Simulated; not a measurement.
[H···H···CN], doublet in cc-pVDZ: errors against UCCSDT(Q)

Geometry: a point of a hydrogen-transfer path between rigid fragments, not a stationary point.

```yaml
atoms:
  - { symbol: H, position_ang: [0.0000, 0.0000, -1.7243] }
  - { symbol: H, position_ang: [0.0000, 0.0000, -0.6853] }
  - { symbol: N, position_ang: [0.0000, 0.0000, 1.7848] }
  - { symbol: C, position_ang: [0.0000, 0.0000, 0.6247] }
```

Basis cc-pVDZ. Correlated methods freeze the noble-gas cores, which leaves 11 electrons in 36 orbitals. R marks a restricted (for open shells ROHF) determinant, U an unrestricted one. Active spaces: valence = (11e, 10o) chosen from the atoms' valence shells; pair = (3e, 3o) about the gap.

Full CI isn't at hand for all of this; UCCSDT(Q) serves as the reference, and is uncertain by about the last step of the cluster series. The frozen core follows each run's orbitals, which can shift R against U totals by a few meV.

Unrestricted rows (U) aren't spin-pure: their determinants' ⟨S²⟩ exceeds S(S+1) by up to 0.19, so they mix in states of higher spin. For open shells CISD is restricted-active-space CI with the open shells as a complete middle space.

* UHF ⟨S²⟩: 0.940
* T1 diagnostic (RCCSD): 0.0310
* largest doubles amplitude (RCCSD): 0.101
* T1 diagnostic (UCCSD): 0.0464

| level | E − E(UCCSDT(Q)) (meV) | share of correlation (%) | wall time |
| --- | --- | --- | --- |
| RHF | 8966 | 0.00 | – |
| UHF | 8723 | 2.71 | – |
| RMP2 | 776 | 91.35 | – |
| UMP2 | 1128 | 87.42 | – |
| CISD | 1150 | 87.18 | 1.9 s |
| RCCSD | 424 | 95.27 | – |
| UCCSD | 421 | 95.30 | – |
| RCCSD(T) | 54 | 99.40 | 2.7 s |
| UCCSD(T) | 69 | 99.23 | 2.4 s |
| BCCD(T) | 54 | 99.40 | 1.5 s |
| RCCSDT | 43 | 99.52 | – |
| UCCSDT | 44 | 99.51 | – |
| RCCSDT(Q) | 0 | 99.99 | 18 s |
| CASSCF (pair space) | 8190 | 8.65 | – |
| NEVPT2 (pair space) | 810 | 90.97 | 0.51 s |
| MRCISD (pair space) | 978 | 89.09 | – |
| MRCISD+Q (pair space) | 197 | 97.80 | 0.78 s |
| CASSCF (valence space) | 4536 | 49.41 | – |
| NEVPT2 (valence space) | 879 | 90.19 | 4.9 s |
| MRCISD (valence space) | 249 | 97.22 | – |
| MRCISD+Q (valence space) | 24 | 99.73 | 11 s |

The correlation energy at UCCSDT(Q), counted from RHF, is -8.966 eV. That run took 15 s on 1 thread of Intel Xeon 6975P-C, shared host.

Times hold each run's SCF and search for its determinant on a shared host, so for small cases they say little of a method's own cost; they ran on 1 thread of Intel Xeon 6975P-C.

Natural occupations of CASSCF (valence space) about the gap: 1.977 1.964 1.934 1.934 1.004 0.070 0.070 0.038 0.016; effectively unpaired electrons, Σ n²(2−n)², 1.08.
